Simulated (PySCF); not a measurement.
# PH2 (SMILES [PH2]): U-revPBE/cc-pVTZ

Aim: the vertical doublet–quartet gap of PH2 at U-revPBE/cc-pVTZ, from 2 runs. The job is set up through a Python script.

The results are computed with PySCF 2.14.0.

4 further runs of the same task are left out: 4 set aside as unsound or not needed. Runs told in other sessions of the task aren't counted.

## Step 1: The molecule

PH2 has 3 atoms, charge 0, and is taken as a doublet. SMILES: `[PH2]`. Geometry: relaxed at GFN2-xTB.

Bond lengths: P1–H2 1.392 Å, P1–H3 1.392 Å. Angles: H2–P1–H3 91.4°.

## Step 2: The energy at U-revPBE/cc-pVTZ

Contents of input.xyz:

```xyz
3

P      0.514470    -0.302750     0.252680
H      0.111510     1.027360     0.172420
H     -0.625980    -0.724620    -0.425100
```

Contents of run.py:

```python
from pyscf import gto, dft

mol = gto.M(
    atom='input.xyz',
    basis='cc-pvtz',
    verbose=4,
    charge=0,
    spin=1,
    max_memory=1860,
)

ks = dft.UKS(mol, xc='revpbe')
ks.conv_tol = 1e-10
ks.grids.level = 5
ks.kernel()
if not ks.converged:
    ks = ks.newton().run(ks.mo_coeff, ks.mo_occ)

energy = ks.e_tot
print(f'total energy: {energy:.8f} hartree')
```

Run with:

```bash
$ OMP_NUM_THREADS=1 python run.py
```

Log:

```text
PySCF version 2.14.0

[INPUT] num. atoms = 3
[INPUT] num. electrons = 17
[INPUT] charge = 0
[INPUT] spin (= nelec alpha-beta = 2S) = 1
[INPUT] symmetry False subgroup None
[INPUT] Mole.unit = angstrom
[INPUT] Symbol           X                Y                Z      unit          X                Y                Z       unit  Magmom
[INPUT]  1 P      0.514470000000  -0.302750000000   0.252680000000 AA    0.972207399305  -0.572114584212   0.477495997155 Bohr   0.0
[INPUT]  2 H      0.111510000000   1.027360000000   0.172420000000 AA    0.210723360150   1.941429031333   0.325826578398 Bohr   0.0
[INPUT]  3 H     -0.625980000000  -0.724620000000  -0.425100000000 AA   -1.182930759455  -1.369333344382  -0.803322575553 Bohr   0.0

nuclear repulsion = 11.6692711396351
number of shells = 21
number of NR pGTOs = 91
number of NR cGTOs = 62
basis = cc-pvtz
ecp = {}

[... 36 lines left out ...]
WARN: HOMO -0.211642357361382 >= LUMO -0.211642357361383
[... 38 lines left out ...]
converged SCF energy = -342.452691970296  <S^2> = 0.75578767  2S+1 = 2.0057793
total energy: -342.45269197 hartree
```

Wall time 5.4 s (1 thread of Arm Neoverse V1, shared host); peak memory 0.3 GiB.

## Step 3: The quartet at the same level

Contents of calc.py:

```python
from pyscf import gto, dft

mol = gto.M(
    atom=[
    ('P', (0.514470, -0.302750, 0.252680)),
    ('H', (0.111510, 1.027360, 0.172420)),
    ('H', (-0.625980, -0.724620, -0.425100)),
],
    basis='cc-pvtz',
    spin=3,
    charge=0,
    max_memory=1860,
    verbose=3,
)

myscf = dft.UKS(mol)
myscf.xc = 'revpbe'
myscf.grids.level = 5
myscf.conv_tol = 1e-10
myscf.kernel()
if not myscf.converged:
    myscf = myscf.newton().run(myscf.mo_coeff, myscf.mo_occ)

energy = myscf.e_tot
print('E(%s) = %.9f' % ('REVPBE', energy))
```

Run with:

```bash
$ OMP_NUM_THREADS=1 python calc.py
```

Log:

```text
WARN: HOMO -0.0213036971108247 >= LUMO -0.302721059151554

WARN: HOMO -0.057391318867932 >= LUMO -0.253064815295758

WARN: HOMO -0.0483138490505484 >= LUMO -0.231169028244615

WARN: HOMO -0.0515028890411147 >= LUMO -0.233239871626473

WARN: HOMO -0.0511497372604559 >= LUMO -0.231794926339129

WARN: HOMO -0.0510459664878127 >= LUMO -0.231614286429319

WARN: HOMO -0.0510994480662665 >= LUMO -0.231684438715511

WARN: HOMO -0.0510946870059614 >= LUMO -0.231674670812434

WARN: HOMO -0.0510948371381428 >= LUMO -0.231674974589367

WARN: HOMO -0.0510949399242522 >= LUMO -0.231675088783634

converged SCF energy = -342.227606136386  <S^2> = 3.7533146  2S+1 = 4.001657
E(REVPBE) = -342.227606136
```

It took 5.7 s on 1 thread of Arm Neoverse V1, shared host; peak memory 0.3 GiB.

## Step 4: Results

At U-revPBE/cc-pVTZ:

| quantity | value |
| --- | --- |
| doublet: total energy | -342.45269 Eh |
| doublet: dipole moment | 0.66 D |
| doublet: HOMO energy (highest over α and β) | -5.98 eV |
| doublet: LUMO energy (lowest over α and β) | -4.00 eV |
| doublet: ⟨S²⟩ | 0.756 |
| quartet: total energy | -342.22761 Eh |
| quartet: dipole moment | 0.01 D |
| quartet: HOMO energy (highest over α and β) | -1.39 eV |
| quartet: ⟨S²⟩ | 3.753 |
| vertical energy of the quartet above the doublet | 6.125 eV |

What this shows: At this shape the quartet lies 6.12 eV (141 kcal/mol) above the doublet.
